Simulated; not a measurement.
Abstraction of F: C3H5F3 + SiH3 → C3H5F2 + SiH3F

Species: C3H5F3 (1,2,2-trifluoropropane) `CC(F)(F)CF`, singlet; SiH3 (silyl radical) `[SiH3]`, doublet; C3H5F2 `C[C](F)CF`, doublet; SiH3F `F[SiH3]`, singlet. A radical takes F: the energy is the difference in strength between the C–F bond broken and the Si–F bond made.

Shapes, held fixed at every level: PBE0-D4/def2-TZVP. Flexible molecules stand in one conformer, not always the lowest. Programs: an electronic-structure code. The zero-point and thermal change to 298 K, harmonic and unscaled (PBE0-D4/def2-TZVP), is +0.8 kJ/mol.

Estimate ΔH(298 K) of this reaction.

The highest level, CCSD(T)/CBS estimate, gives ΔH(298 K) = -129.4 kJ/mol; the levels span -138.4 to -84.3. The column of differences is taken from that level and isn't an error. No measured value is set beside it here. Open shells run unrestricted. The CBS estimate extrapolates MP2 from def2-TZVPP and def2-QZVPP and adds CCSD(T) − MP2 in the triple-zeta set, cores frozen. Core time is wall time times threads, on shared x86 and Arm servers, and rough.

| level | kind | ΔH(298 K) (kJ/mol) | less CCSD(T)/CBS estimate | core time (sum over the molecules) |
| --- | --- | --- | --- | --- |
| MP2/def2-SVP | perturbation theory | -84.3 | +45.1 | – |
| SPW92/def2-TZVPP | LDA | -102.4 | +27.0 | 12 s |
| PBE-D4/def2-TZVPP | GGA | -119.6 | +9.8 | 22 s |
| r2SCAN-D4/def2-TZVPP | meta-GGA | -127.4 | +2.0 | 41 s |
| B3LYP-D4/def2-TZVPP | global hybrid | -135.7 | -6.3 | 39 s |
| BHLYP-D4/def2-TZVPP | global hybrid | -138.4 | -9.0 | 30 s |
| r2SCAN0-D4/def2-TZVPP | global hybrid | -128.4 | +1.0 | 43 s |
| CCSD(T)/CBS estimate | coupled cluster or CI | -129.4 | 0.0 | 56 min |

Cost: 31 of the runs behind this (inputs of 4 to 11 atoms) took 0.25 s to 2.3 min of wall time each (median 1.6 s), on 2 to 4 threads of AMD EPYC 7R13 or Arm Neoverse V2 (where recorded). Among them: PBE-D4/def2-TZVPP single point (4 runs), 0.6 to 2.8 s each; PBE0-D4/def2-TZVP vibrational analysis (4 runs), 7.5 s to 2.3 min each. This isn't a like-for-like benchmark. Some hosts were shared, so the times are rough. The program was a development build.
